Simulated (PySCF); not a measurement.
# SiH2O (oxosilane) at CCSD(T)/STO-3G

Aim: the vertical ionisation energy of SiH2O (oxosilane) at CCSD(T)/STO-3G, from 2 runs. Input form: a Python script.

Program for the calculation: PySCF 2.14.0.

18 further runs of the same task are left out: 8 that didn't finish, 10 set aside as unsound or not needed.

### Step 1. The molecule

The species is SiH2O (4 atoms), meant as a singlet with charge 0. As SMILES, `O=[SiH2]`. Geometry: relaxed at PBE0-D4/def2-TZVP.

Bond lengths: O1–Si2 1.516 Å, Si2–H3 1.485 Å, Si2–H4 1.486 Å. Angles: O1–Si2–H3 124.0°, O1–Si2–H4 124.0°, H3–Si2–H4 111.9°.

### Step 2. The energy at CCSD(T)/STO-3G

Input file run.py:

```python
from pyscf import gto, cc

molecule = gto.M(
    atom=[
    ('O', (-0.283200, 0.413500, 1.469500)),
    ('Si', (-0.006700, 0.009800, 0.034900)),
    ('H', (0.439900, -1.346000, -0.376200)),
    ('H', (-0.150000, 0.922700, -1.128300)),
],
    verbose=4,
    max_memory=1860,
    basis='sto-3g',
    charge=0,
    spin=0,
)

myscf = molecule.RHF()
myscf.conv_tol = 1e-10
myscf.kernel()
if not myscf.converged:
    myscf = myscf.newton().run(myscf.mo_coeff, myscf.mo_occ)

mycc = cc.CCSD(myscf, frozen=6)
mycc.kernel()
e_t = mycc.ccsd_t()
e_final = mycc.e_tot + e_t
print(f'total energy: {e_final:.8f} hartree')
```

Launch:

```bash
$ OMP_NUM_THREADS=1 python run.py
```

The log of the run:

```text
PySCF version 2.14.0

[INPUT] num. atoms = 4
[INPUT] num. electrons = 24
[INPUT] charge = 0
[INPUT] spin (= nelec alpha-beta = 2S) = 0
[INPUT] symmetry False subgroup None
[INPUT] Mole.unit = angstrom
[INPUT] Symbol           X                Y                Z      unit          X                Y                Z       unit  Magmom
[INPUT]  1 O     -0.283200000000   0.413500000000   1.469500000000 AA   -0.535170438477   0.781401752508   2.776952540048 Bohr   0.0
[INPUT]  2 Si    -0.006700000000   0.009800000000   0.034900000000 AA   -0.012661165035   0.018519316021   0.065951441747 Bohr   0.0
[INPUT]  3 H      0.439900000000  -1.346000000000  -0.376200000000 AA    0.831290522196  -2.543571363665  -0.710914968061 Bohr   0.0
[INPUT]  4 H     -0.150000000000   0.922700000000  -1.128300000000 AA   -0.283458918685   1.743650295136  -2.132177986347 Bohr   0.0

[... 46 lines left out ...]
converged SCF energy = -360.506586783617
[... 12 lines left out ...]
Init t2, MP2 energy = -360.626377916961  E_corr(MP2) -0.119791133343151
[... 13 lines left out ...]
CCSD converged
[... 2 lines left out ...]
total energy: -360.65284789 hartree
```

Run time: 0.6 s. Hardware: 1 thread of Arm Neoverse V2, shared host; peak memory 0.12 GiB.

### Step 3. The doublet cation at the same level

Input file input.py:

```python
from pyscf import gto, scf, cc

mol = gto.M(
    atom='''
O   -0.283200   0.413500   1.469500
Si  -0.006700   0.009800   0.034900
H    0.439900  -1.346000  -0.376200
H   -0.150000   0.922700  -1.128300
''',
    spin=1,
    basis='sto-3g',
    max_memory=1860,
    verbose=3,
    charge=1,
)

hf = scf.UHF(mol)
hf.conv_tol = 1e-10
hf.kernel()
if not hf.converged:
    hf = hf.newton().run(hf.mo_coeff, hf.mo_occ)

mycc = cc.CCSD(hf, frozen=6)
mycc.kernel()
e_t = mycc.ccsd_t()
etot = mycc.e_tot + e_t
print('E = %.10f Eh' % etot)
```

Launch:

```bash
$ OMP_NUM_THREADS=1 python input.py
```

The log of the run:

```text
converged SCF energy = -360.335355957108  <S^2> = 0.77076613  2S+1 = 2.0206594
E(UCCSD) = -360.425378890873  E_corr = -0.09002293376461674
UCCSD(T) correction = -0.00481557534018201
E = -360.4301944662 Eh
```

It took 0.58 s on 1 thread of Arm Neoverse V2, shared host; peak memory 0.1 GiB.

### Step 4. Summary of results

Level: CCSD(T)/STO-3G, 6 core orbitals frozen.

```
                                                                  quantity          value
                                               singlet SiH2O: total energy  -360.65285 Eh
                       singlet SiH2O: dipole moment (Hartree–Fock density)         2.23 D
                        singlet SiH2O: HOMO energy (Hartree–Fock orbitals)       -7.97 eV
                        singlet SiH2O: LUMO energy (Hartree–Fock orbitals)        7.30 eV
                      singlet SiH2O: HOMO–LUMO gap (Hartree–Fock orbitals)       15.28 eV
                singlet SiH2O: correlation energy (6 core orbitals frozen)     -146.3 mEh
                                             singlet SiH2O: (T) correction      -6.13 mEh
                                              singlet SiH2O: T1 diagnostic          0.024
                                              doublet cation: total energy  -360.43019 Eh
doublet cation: HOMO energy (Hartree–Fock orbitals) (highest over α and β)      -19.50 eV
 doublet cation: LUMO energy (Hartree–Fock orbitals) (lowest over α and β)       -2.65 eV
               doublet cation: correlation energy (6 core orbitals frozen)      -94.8 mEh
                                            doublet cation: (T) correction      -4.82 mEh
                         doublet cation: ⟨S²⟩ of the reference determinant          0.771
                                             doublet cation: T1 diagnostic          0.035
                        vertical ionisation energy (to the doublet cation)       6.059 eV
```

In words: Removing an electron at fixed nuclei costs 6.06 eV (585 kJ/mol). In a minimal basis such a difference can be off by several eV, whatever the method. The T1 diagnostic (singlet SiH2O) of 0.024 is above the customary mark for such species, so a single reference may not serve. The triples (singlet SiH2O) make up 4.2 % of the correlation energy. The triples (doublet cation) make up 5.1 % of the correlation energy.
